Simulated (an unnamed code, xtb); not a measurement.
Relative energy of two isomers of C3H5Cl2

We compare I, `C[C@H](Cl)[CH]Cl`, a doublet, with II, `C[C](Cl)CCl`, a doublet. Both are isolated molecules in the gas phase, relaxed with B3LYP-D3(BJ)/def2-SVP; the shapes shown needn't be the lowest conformers.

I (Å):

```xyz
10

C    -1.2355    1.8663   -0.4881
C    -0.8971    0.4835    0.0368
C    -1.1021   -0.6413   -0.8850
Cl    0.9081    0.4901    0.5796
Cl   -0.7230   -0.4959   -2.5539
H    -1.0302    2.6249    0.2791
H    -0.6385    2.0966   -1.3811
H    -2.3029    1.9099   -0.7591
H    -1.4268    0.2655    0.9741
H    -1.1835   -1.6673   -0.5216
```

II (Å):

```tsv
atom	x (Å)	y (Å)	z (Å)
C	0.1227	2.1794	-0.4645
C	1.0396	1.0082	-0.4923
C	2.1717	0.9123	-1.4183
Cl	0.4186	-0.4847	0.1376
Cl	1.5954	0.6185	-3.1703
H	-0.3963	2.2618	0.5021
H	0.6822	3.1089	-0.6537
H	-0.6493	2.0901	-1.2536
H	2.7326	1.8546	-1.4664
H	2.8403	0.0754	-1.1888
```

Energies in hartree; the thermal terms are from B3LYP-D3(BJ)/def2-SVP harmonic frequencies (ideal gas, rigid rotor, one conformer each, 298.15 K, 1 atm) and include the zero-point energy:

|  | I | II |
| --- | --- | --- |
| E, CCSD(T)/def2-SVP | −1035.842378 | −1035.846240 |
| E, MP2/def2-SVP | −1035.760806 | −1035.764614 |
| E, MP2/def2-TZVPP | −1036.407660 | −1036.411471 |
| zero-point energy | 0.071982 | 0.071995 |
| H(298 K) − E | 0.079233 | 0.079400 |
| G(298 K) − E | 0.040364 | 0.039870 |

Q: Correct the CCSD(T) difference for the basis set by the MP2 change, then work out ΔE, ΔE₀, ΔH and ΔG for I → II in kJ/mol (1 Eh = 2625.50 kJ/mol) and the equilibrium ratio [II]/[I].

A: 1. Differences II − I: CCSD(T) −0.003862, MP2 in the small set −0.003808, MP2 in the large set −0.003811 Eh.
2. ΔE = −0.003862 + (−0.003811 − (−0.003808)) = −0.003865 Eh = −10.15 kJ/mol.
3. ΔE₀ = ΔE + ΔZPE = −0.003865 + (+0.000013) Eh = −10.11 kJ/mol.
4. ΔH = ΔE + (+0.000167) Eh = −9.71 kJ/mol.
5. ΔG = ΔE + (−0.000494) Eh = −11.44 kJ/mol, so ΔS = (ΔH − ΔG)/T = +5.8 J/(mol K).
6. kT = 0.9442 mEh, so K = [II]/[I] = exp(−ΔG/kT) = exp(+4.62) ≈ 100.

Structure II is favoured at this temperature. An error of 4 kJ/mol in ΔG would change K by a factor of 5. Mirror images and further conformers aren't counted.

As drawn, both hold the same kinds of bond in the same numbers.

Other levels gave ΔE = −16.1 (GFN2-xTB); −15.7 (HF/STO-3G, GFN2-xTB geometries); −11.7 (r2SCAN-D4/def2-SVP, GFN2-xTB geometries); −12.8 (B3LYP-D3(BJ)/def2-SVP); −12.1 (HF/def2-SVP); −10.0 (MP2/def2-SVP); −10.1 (CCSD(T)/def2-SVP) kJ/mol. Open shells are spin-unrestricted. The correlated steps freeze 13 core orbitals. Programs: unnamed code, xtb 6.7.1.

Wall-clock times with 10 atoms in the input: unnamed code (12 runs), 0.66 s to 5.2 min each. They ran on 2 threads of Intel Xeon at 2.5 GHz (Skylake/Cascade Lake). The hosts were shared, and the unnamed code was a development build.
